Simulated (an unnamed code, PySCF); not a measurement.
Dimer: CH2O (SMILES C=O) (first 4 atoms) with CH2O (SMILES C=O); geometry from B3LYP-D3(BJ)/def2-TZVP, rigid monomers moved along the line of their centres of mass till C1···O6 is 3.75 Å.
(charge 0, multiplicity 1):
| atom | x (Å) | y (Å) | z (Å) |
|---|---|---|---|
| C | 0.4344 | -0.1544 | -0.1398 |
| O | -0.1445 | 0.8975 | -0.2220 |
| H | -0.1003 | -1.1209 | -0.1396 |
| H | 1.5356 | -0.2159 | -0.0809 |
| C | -0.0506 | 0.4769 | 3.9285 |
| O | 0.5161 | -0.5297 | 3.5942 |
| H | -0.2146 | 0.7163 | 4.9948 |
| H | -0.4287 | 1.2007 | 3.1850 |

Interaction energies are E(AB) − E(A) − E(B) at the monomers' geometry in the complex; basis-set methods are counterpoise corrected. Rows marked so take none.

Cores are frozen in the correlated methods. Rows in 6-31G* carry no dispersion term and start afresh at each structure (6-31G* with six Cartesian d functions).

The values were computed with the unnamed code (Gaussian basis) for Hartree–Fock, density functionals and correlated methods; PySCF for 6-31G* rows.

Task: What is the computed interaction energy (HF/6-31G* (no counterpoise))?

Result: -96 meV

Task: Give the interaction energy at the level CCSD/aug-cc-pVDZ.

Result: -82 meV

Task: Give the interaction energy at the level PBE0/def2-TZVPPD.

Result: -74 meV

The unnamed code is a quantum-chemistry and plane-wave program.
